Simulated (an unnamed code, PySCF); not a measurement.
The pair A = NH3 (SMILES N) (first 4 atoms), B = NH3 (SMILES N); geometry from B3LYP-D3(BJ)/def2-TZVP.
(charge 0, multiplicity 1):
```xyz
8

N     -0.20289    -0.03620     0.25073
H      0.01979     0.13166     1.23083
H      0.61316    -0.45502    -0.18130
H     -0.33971     0.86602    -0.19109
N     -0.08041     0.07487     3.46588
H     -0.90296    -0.51534     3.40896
H      0.61923    -0.42666     4.00085
H     -0.33352     0.90198     3.99415
```

Frozen-core correlation. Rows in 6-31G* carry no dispersion term and start afresh at each structure (6-31G* with six Cartesian d functions).

Codes used: unnamed code (Gaussian basis) for Hartree–Fock, density functionals and correlated methods; PySCF for 6-31G* rows.

Total energies (hartree), monomers frozen at their geometry in the pair:

```
structure              B3LYP/6-31G*  B3LYP/def2-TZVPPD  CCSD(T)/aug-cc-pVDZ
---------------------  ------------  -----------------  -------------------
AB                     -113.1025011       -113.1845492         -112.8562140
A in the pair's basis   -56.5480837        -56.5902917          -56.4257198
B in the pair's basis   -56.5489751        -56.5904257          -56.4263332
A                       -56.5477764        -56.5902509          -56.4253003
B                       -56.5477419        -56.5902833          -56.4252370
```

Task: Work out the interaction energy without and with the counterpoise correction, and the superposition error, for each level.

Result: 
E(AB) − E(A) − E(B), times 627.509 kcal/mol, with the monomers in their own basis and then in the pair's basis:
- B3LYP/6-31G*: -4.38 uncorrected, -3.42 corrected; the monomers gain 0.97 kcal/mol from borrowed functions
- B3LYP/def2-TZVPPD: -2.52 uncorrected, -2.40 corrected; the monomers gain 0.11 kcal/mol from borrowed functions
- CCSD(T)/aug-cc-pVDZ: -3.56 uncorrected, -2.61 corrected; the monomers gain 0.95 kcal/mol from borrowed functions

The unnamed code is a quantum-chemistry and plane-wave program.
